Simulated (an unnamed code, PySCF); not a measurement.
System: 1,1,1-trifluoroethane, C2H3F3 (charge 0, singlet). SMILES: CC(F)(F)F
Geometry from a B3LYP-D3(BJ)/def2-TZVP (unnamed code) optimisation:
```
C
F 1 1.3503
F 1 1.3503 2 107.01
F 1 1.3503 2 107.01 3 -114.42
C 1 1.5015 2 111.83 3 122.79
H 5 1.0883 1 109.29 2 180.00
H 5 1.0883 6 109.65 1 119.78
H 5 1.0883 6 109.65 7 120.45
```

PBE beside other levels, property by property. Correlated levels leave the core frozen unless marked. Open shells are spin-unrestricted. Spin-orbit coupling is left out. No relativistic terms. CBS(X,Y): correlation extrapolated as X^-3; Hartree-Fock from the larger set (for Q and 5 zeta extrapolated as (X+1)exp(-9√X)). The bracket is a focal-point correction in the basis named. Rows marked 298 K are enthalpies with B3LYP-D3(BJ) harmonic zero-point and thermal terms from PySCF. Enthalpies of formation rest on the atoms' values in the G2/97 table (older ones for B and Si), with no core term in the frozen-core levels. The coupled-cluster column (unnamed code) is a level with limits of its own: (a) RI-MP2/CBS(aug-cc-pVTZ,aug-cc-pVQZ)+[CCSD(T)-MP2]/aug-cc-pVTZ; (b) CCSD(T)/CBS(cc-pVQZ,cc-pV5Z).

```tsv
property	r2SCAN-D4/def2-TZVPD (unnamed code + dftd4)	HSE06/def2-TZVPD (unnamed code)	B2PLYP-D3(BJ)/def2-TZVPD (unnamed code + dftd3)	coupled cluster	measured
C-F bond dissociation enthalpy, 298 K, to C[C](F)F + F atom (kcal/mol)	123.2	122.7	123.7	128.2 (b)	-
enthalpy of formation at 298 K by atomisation (kcal/mol)	-184.5	-182.2	-172.6	-180.0 (b)	-178.0
C-H bond dissociation enthalpy, 298 K, to [CH2]C(F)(F)F + H atom (kcal/mol)	100.4	102.0	103.6	106.2 (b)	-
C-C bond dissociation enthalpy, 298 K, to [CH3] (CH3) + F[C](F)F (kcal/mol)	94.4	98.2	99.0	103.7 (a)	-
```

Measured values: CRC Handbook, as tabulated in the package chemicals; they hold spin-orbit effects, and any other conformers, which all levels lack, and core correlation, which the frozen-core levels lack. This is an older compilation, not checked against later work.

Task: What does PBE/def2-TZVPD (unnamed code) give for each property, and on which side of the measured value, or else of coupled cluster, does it fall?

Result: 
- C-F bond dissociation enthalpy, 298 K, to C[C](F)F + F atom: PBE lies 1.4 kcal/mol below coupled cluster; PBE gives 126.8 kcal/mol.
- enthalpy of formation at 298 K by atomisation: PBE lies 25.6 kcal/mol below the measured value; PBE gives -203.6 kcal/mol.
- C-H bond dissociation enthalpy, 298 K, to [CH2]C(F)(F)F + H atom: PBE lies 4.6 kcal/mol below coupled cluster; PBE gives 101.6 kcal/mol.
- C-C bond dissociation enthalpy, 298 K, to [CH3] (CH3) + F[C](F)F: PBE lies 6.1 kcal/mol below coupled cluster; PBE gives 97.6 kcal/mol.
